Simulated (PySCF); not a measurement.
**One shape, several levels: HNO2 (nitrous acid)**

We compute a comparison of 6 runs (B3LYP/6-31G*, B2PLYP/def2-TZVP, B3LYP/def2-TZVP, CAM-B3LYP/def2-TZVP, SVWN5/def2-TZVP, CCSD(T)/def2-TZVP) of HNO2 (nitrous acid). 

Program for the calculation: PySCF 2.14.0.

2 further runs of the same task are left out: 2 set aside as unsound or not needed. Runs told in other sessions of the task aren't counted.

## 1. The molecule

HNO2 has 4 atoms, charge 0, and is taken as a singlet. As SMILES, `O=NO`. The coordinates come from a GFN2-xTB relaxation.

Bond lengths: O1–N2 1.181 Å, N2–O3 1.392 Å, O3–H4 0.968 Å. Angles: O1–N2–O3 113.7°, N2–O3–H4 106.9°.

## 2. A single-point energy at B3LYP/6-31G(d) (spherical functions) (run 1)

File input.py:

```python
# nitrous acid
from pyscf import gto, dft

mol = gto.Mole()
mol.atom = '''
O      0.802567     0.086342     2.780373
N      0.603408    -0.777471     0.731853
O     -0.675142     0.785956    -0.954992
H     -0.730814    -0.094826    -2.557234
'''
mol.charge = 0
mol.unit = 'bohr'
mol.spin = 0
mol.max_memory = 1860
mol.verbose = 4
mol.basis = '6-31g*'
mol.build()

calc0 = dft.RKS(mol, xc='b3lyp')
calc0.conv_tol = 1e-10
calc0.grids.level = 5
calc0.kernel()
if not calc0.converged:
    calc0 = calc0.newton().run(calc0.mo_coeff, calc0.mo_occ)

e_final = calc0.e_tot
print('E(%s) = %.9f' % ('B3LYP', e_final))
```

On the command line:

```sh
$ OMP_NUM_THREADS=1 python input.py
```

The program printed:

```text
PySCF version 2.14.0

[... 72 lines left out ...]
converged SCF energy = -205.688620879758
E(B3LYP) = -205.688620880
```

It took 9.9 s on 1 thread of Intel Xeon Platinum 8259CL at 2.50GHz (Skylake/Cascade Lake), shared host; peak memory 0.26 GiB.

## 3. A single-point energy at B2PLYP/def2-TZVP (run 2)

File job.py:

```python
from pyscf import gto, dft, mp

mol = gto.M(
    atom='O 0.424700 0.045690 1.471310; N 0.319310 -0.411420 0.387280; O -0.357270 0.415910 -0.505360; H -0.386730 -0.050180 -1.353230',
    spin=0,
    max_memory=1860,
    verbose=3,
    basis='def2-tzvp',
)

mf = dft.RKS(mol)
mf.xc = '0.53*HF + 0.47*B88, 0.73*LYP'
mf.conv_tol = 1e-10
mf.grids.level = 5
mf.kernel()
if not mf.converged:
    mf = mf.newton().run(mf.mo_coeff, mf.mo_occ)

pt = mp.MP2(mf, frozen=3).run()
energy = mf.e_tot + 0.27 * pt.e_corr
print('PT2 part  %.8f' % (0.27 * pt.e_corr))
print('E = %.10f Eh' % energy)
```

On the command line:

```sh
$ OMP_NUM_THREADS=1 python job.py
```

The program printed:

```text
converged SCF energy = -205.435525333907
E(RMP2) = -206.270425630147  E_corr = -0.83490029624019
E(SCS-RMP2) = -206.245473701824  E_corr = -0.809948367916654
PT2 part  -0.22542308
E = -205.6609484139 Eh
```

Wall time 17 s (1 thread of Intel Xeon Platinum 8259CL at 2.50GHz (Skylake/Cascade Lake), shared host); peak memory 0.48 GiB.

Runs 3 to 5 aren't shown in full; the table further down has their settings and results.

## 4. The energy at CCSD(T)/def2-TZVP (run 6)

File run.py:

```python
from pyscf import gto, cc

molecule = gto.M(
    atom='''
O        0.424700       0.045690       1.471310
N        0.319310      -0.411420       0.387280
O       -0.357270       0.415910      -0.505360
H       -0.386730      -0.050180      -1.353230
''',
    max_memory=1860,
    verbose=4,
    charge=0,
    spin=0,
    basis='def2-tzvp',
)

mf = molecule.RHF()
mf.conv_tol = 1e-10
mf.kernel()
if not mf.converged:
    mf = mf.newton().run(mf.mo_coeff, mf.mo_occ)

mycc = cc.CCSD(mf, frozen=3)
mycc.kernel()
e_t = mycc.ccsd_t()
e_final = mycc.e_tot + e_t
print(f'total energy: {e_final:.8f} hartree')
```

On the command line:

```sh
$ OMP_NUM_THREADS=1 python run.py
```

The program printed:

```text
PySCF version 2.14.0

[... 64 lines left out ...]
converged SCF energy = -204.729249342633
[... 12 lines left out ...]
Init t2, MP2 energy = -205.404063211158  E_corr(MP2) -0.67481386852536
[... 16 lines left out ...]
CCSD converged
[... 2 lines left out ...]
total energy: -205.43506094 hartree
```

It took 43 s on 1 thread of Intel Xeon Platinum 8259CL at 2.50GHz (Skylake/Cascade Lake), shared host; peak memory 0.63 GiB.

## 5. All runs side by side

| run | level | frozen core orbitals | integration grid | energy (Eh) | dipole moment (D) of the reference | HOMO energy (eV) | LUMO energy (eV) | wall time |
| --- | --- | --- | --- | --- | --- | --- | --- | --- |
| 1 | B3LYP/6-31G* (spherical functions) | – | 5 | -205.688621 | 2.35 | -7.39 | -2.10 | 9.9 s |
| 2 | B2PLYP/def2-TZVP | 3 | 5 | -205.660948 | 2.43 | -9.74 | -0.49 | 17 s |
| 3 | B3LYP/def2-TZVP | – | 5 | -205.794078 | 2.36 | -7.86 | -2.55 | 18 s |
| 4 | CAM-B3LYP/def2-TZVP | – | 5 | -205.724037 | 2.39 | -9.63 | -0.97 | 32 s |
| 5 | SVWN5/def2-TZVP | – | 5 | -204.309949 | 2.37 | -6.55 | -3.68 | 11 s |
| 6 | CCSD(T)/def2-TZVP | 3 | – | -205.435061 | 2.55 | -12.42 | 2.60 | 43 s |

## 6. What came out

| quantity | value |
| --- | --- |
| run 6: total energy | -205.43506 Eh |
| run 6: dipole moment (Hartree–Fock density) | 2.55 D |
| run 6: HOMO energy (Hartree–Fock orbitals) | -12.42 eV |
| run 6: LUMO energy (Hartree–Fock orbitals) | 2.60 eV |
| run 6: HOMO–LUMO gap (Hartree–Fock orbitals) | 15.02 eV |
| run 6: correlation energy (3 core orbitals frozen) | -705.8 mEh |
| run 6: (T) correction | -31.75 mEh |
| run 6: T1 diagnostic | 0.021 |

**Reading.** Over runs 1, 2, 3, 4, 5 the dipole moment (its size) runs from 2.35 D (B3LYP/6-31G*) to 2.43 D (B2PLYP/def2-TZVP). The two ends differ in method and basis. A double hybrid's value is that of its SCF part. Over runs 1, 2, 3, 4, 5 the HOMO–LUMO gap runs from 2.88 eV (SVWN5/def2-TZVP) to 9.24 eV (B2PLYP/def2-TZVP). Totals of different functionals can't be ranked against each other. All runs together took 2.2 min, the longest 43 s.
